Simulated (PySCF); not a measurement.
**C4H5N ((Z)-2-Butenenitrile) at 6 levels**

Aim: a comparison of 6 runs (HF/STO-3G, B3LYP/6-31G*, BLYP/6-31G*, CAM-B3LYP/6-31G*, revPBE/6-31G*, SCS-MP2/6-31G*) of C4H5N ((Z)-2-Butenenitrile). 

The results are computed with PySCF 2.14.0.

3 further runs of the same task are left out: 3 set aside as unsound or not needed.

### Step 1. Starting point

C4H5N: 10 atoms, total charge 0, spin state singlet. As SMILES, `C/C=C\C#N`. The coordinates come from a GFN2-xTB relaxation.

Bond lengths: C1–C2 1.491 Å, C2–C3 1.335 Å, C3–C4 1.408 Å, C4–N5 1.147 Å, C1–H6 1.090 Å, C1–H7 1.090 Å, C1–H8 1.086 Å, C2–H9 1.081 Å, C3–H10 1.081 Å. Some angles: C1–C2–C3 123.9°, C2–C3–C4 122.6°, C3–C4–N5 179.7°, C1–C2–H9 117.2°, C3–C2–H9 118.9°, C2–C1–H6 110.5°, C2–C1–H7 110.4°, C2–C1–H8 111.2°, C2–C3–H10 122.1°, C4–C3–H10 115.3°.

### Step 2. A single-point energy at HF/STO-3G (run 1)

The input, mol.xyz:

```xyz
10

C     -0.889760    -0.855490     0.376970
C      0.468560    -0.287070     0.612380
C      1.003850     0.690800    -0.121240
C      0.325330     1.286140    -1.201710
N     -0.221440     1.772760    -2.085130
H     -1.645010    -0.071370     0.426740
H     -0.950860    -1.291900    -0.620250
H     -1.127960    -1.621430     1.109570
H      1.043820    -0.702670     1.428180
H      1.993470     1.080210     0.074490
```

The input, job.py:

```python
# (Z)-2-Butenenitrile
from pyscf import gto

mol = gto.M(
    atom='mol.xyz',
    basis='sto-3g',
    max_memory=1860,
    verbose=4,
    charge=0,
)

myscf = mol.RHF()
myscf.conv_tol = 1e-10
myscf.kernel()
if not myscf.converged:
    myscf = myscf.newton().run(myscf.mo_coeff, myscf.mo_occ)

e_final = myscf.e_tot
print('E = %.10f Eh' % e_final)
```

Started as:

```
OMP_NUM_THREADS=1 python job.py
```

What it wrote:

```text
PySCF version 2.14.0

[... 66 lines left out ...]
converged SCF energy = -206.209535706401
E = -206.2095357064 Eh
```

Wall time 1.1 s (1 thread of Intel Xeon at 2.70GHz, shared host); peak memory 0.12 GiB.

### Step 3. The energy at B3LYP/6-31G(d) (spherical functions) (run 2)

The input, calc.py:

```python
from pyscf import gto, dft

mol = gto.Mole()
mol.atom = '''
C   -0.889760  -0.855490   0.376970
C    0.468560  -0.287070   0.612380
C    1.003850   0.690800  -0.121240
C    0.325330   1.286140  -1.201710
N   -0.221440   1.772760  -2.085130
H   -1.645010  -0.071370   0.426740
H   -0.950860  -1.291900  -0.620250
H   -1.127960  -1.621430   1.109570
H    1.043820  -0.702670   1.428180
H    1.993470   1.080210   0.074490
'''
mol.basis = '6-31g*'
mol.verbose = 4
mol.spin = 0
mol.max_memory = 1860
mol.build()

mf = dft.RKS(mol, xc='b3lyp')
mf.grids.level = 5
mf.conv_tol = 1e-10
mf.kernel()
if not mf.converged:
    mf = mf.newton().run(mf.mo_coeff, mf.mo_occ)

etot = mf.e_tot
print(f'total energy: {etot:.8f} hartree')
```

Started as:

```
OMP_NUM_THREADS=1 python calc.py
```

What it wrote:

```text
PySCF version 2.14.0

[... 80 lines left out ...]
converged SCF energy = -210.144788465861
total energy: -210.14478847 hartree
```

Wall time 27 s (1 thread of Intel Xeon at 2.70GHz, shared host); peak memory 0.4 GiB.

Run 3 isn't shown in full; the table further down has it.

### Step 4. A single-point energy at CAM-B3LYP/6-31G(d) (spherical functions) (run 4)

The input, calc.py:

```python
from pyscf import gto, dft

molecule = gto.Mole()
molecule.atom = '''
C       -0.889760      -0.855490       0.376970
C        0.468560      -0.287070       0.612380
C        1.003850       0.690800      -0.121240
C        0.325330       1.286140      -1.201710
N       -0.221440       1.772760      -2.085130
H       -1.645010      -0.071370       0.426740
H       -0.950860      -1.291900      -0.620250
H       -1.127960      -1.621430       1.109570
H        1.043820      -0.702670       1.428180
H        1.993470       1.080210       0.074490
'''
molecule.basis = '6-31g*'
molecule.max_memory = 1860
molecule.charge = 0
molecule.verbose = 3
molecule.build()

mf = dft.RKS(molecule, xc='cam-b3lyp')
mf.grids.level = 5
mf.conv_tol = 1e-10
mf.kernel()
if not mf.converged:
    mf = mf.newton().run(mf.mo_coeff, mf.mo_occ)

energy = mf.e_tot
print('E = %.10f Eh' % energy)
```

Started as:

```
OMP_NUM_THREADS=1 python calc.py
```

What it wrote:

```text
converged SCF energy = -210.022329247419
E = -210.0223292474 Eh
```

It took 34 s on 1 thread of Intel Xeon at 2.70GHz, shared host; peak memory 0.41 GiB.

Run 5 isn't shown in full; the table further down has it.

### Step 5. A single-point energy at SCS-MP2/6-31G(d) (spherical functions) (run 6)

The input, input.py:

```python
# (Z)-2-Butenenitrile
from pyscf import gto, scf, mp

mol = gto.Mole()
mol.atom = '''
C       -0.889760      -0.855490       0.376970
C        0.468560      -0.287070       0.612380
C        1.003850       0.690800      -0.121240
C        0.325330       1.286140      -1.201710
N       -0.221440       1.772760      -2.085130
H       -1.645010      -0.071370       0.426740
H       -0.950860      -1.291900      -0.620250
H       -1.127960      -1.621430       1.109570
H        1.043820      -0.702670       1.428180
H        1.993470       1.080210       0.074490
'''
mol.max_memory = 1860
mol.verbose = 4
mol.charge = 0
mol.spin = 0
mol.basis = '6-31g*'
mol.build()

mf = scf.RHF(mol)
mf.conv_tol = 1e-10
mf.kernel()
if not mf.converged:
    mf = mf.newton().run(mf.mo_coeff, mf.mo_occ)

pt = mp.MP2(mf, frozen=5).run()
energy = mf.e_tot + 1.2 * pt.e_corr_os + pt.e_corr_ss / 3
print('Final energy', energy)
```

Started as:

```
OMP_NUM_THREADS=1 python input.py
```

What it wrote:

```text
PySCF version 2.14.0

[... 70 lines left out ...]
converged SCF energy = -208.804750943882
[... 1 line left out ...]
******** <class 'pyscf.mp.mp2.RMP2'> ********
nocc = 13, nmo = 75
frozen orbitals 5
E(RMP2) = -209.456516253738  E_corr = -0.651765309856253
E(SCS-RMP2) = -209.443478640557  E_corr = -0.638727696675468
E_corr(same-spin) = -0.165450779021579
E_corr(oppo-spin) = -0.486314530834674
Final energy -209.4434786405572
```

Run time: 2.7 s. Hardware: 1 thread of Intel Xeon at 2.70GHz, shared host; peak memory 0.18 GiB.

### Step 6. All runs side by side

```
run                                   level  integration grid  frozen core orbitals  energy (Eh)  dipole moment (D) of the reference  HOMO energy (eV)  LUMO energy (eV)  wall time
  1                               HF/STO-3G                 –                     –  -206.209536                                3.32             -8.64              6.14      1.1 s
  2      B3LYP/6-31G* (spherical functions)                 5                     –  -210.144788                                3.96             -7.41             -1.27       27 s
  3       BLYP/6-31G* (spherical functions)                 5                     –  -210.052453                                3.83             -6.30             -1.83       23 s
  4  CAM-B3LYP/6-31G* (spherical functions)                 5                     –  -210.022329                                4.01             -8.93              0.12       34 s
  5     revPBE/6-31G* (spherical functions)                 5                     –  -210.085210                                3.84             -6.47             -1.96       30 s
  6    SCS-MP2/6-31G* (spherical functions)                 –                     5  -209.443479                                4.40            -10.19              2.78      2.7 s
```

### Step 7. What came out

| quantity | value |
| --- | --- |
| run 6: total energy | -209.44348 Eh |
| run 6: dipole moment (Hartree–Fock density) | 4.40 D |
| run 6: HOMO energy (Hartree–Fock orbitals) | -10.19 eV |
| run 6: LUMO energy (Hartree–Fock orbitals) | 2.78 eV |
| run 6: HOMO–LUMO gap (Hartree–Fock orbitals) | 12.97 eV |
| run 6: correlation energy (5 core orbitals frozen) | -638.7 mEh |

What this shows: Over runs 1, 2, 3, 4, 5 the dipole moment (its size) runs from 3.32 D (HF/STO-3G) to 4.01 D (CAM-B3LYP/6-31G*). The two ends differ in method and basis. Over runs 1, 2, 3, 4, 5 the HOMO–LUMO gap runs from 4.47 eV (BLYP/6-31G*) to 14.78 eV (HF/STO-3G). Totals of different functionals can't be ranked against each other. In run 1 the basis is minimal, so the values are rough. All runs together took 2 min, the longest 34 s.
